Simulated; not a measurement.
We consider antifluorite Na₂Se, described by PBE-D3(BJ) (plane waves, PAW).

Numerical settings: plane-wave cutoff 500 eV, 10×10×10 k mesh, Fermi–Dirac smearing 0.05 eV, scalar-relativistic PAW data made under PBE.

Computed at the level's own relaxed cell.

Question: Estimate the equilibrium volume per atom, equilibrium lattice constant a and band gap that the calculation returns.

Answer: 
equilibrium volume per atom: 25.16 Å³/atom
equilibrium lattice constant a: 6.708 Å
band gap: 2.19 eV (on the SCF k mesh)

Spin–orbit coupling is not included.

Computed values are for the static lattice.
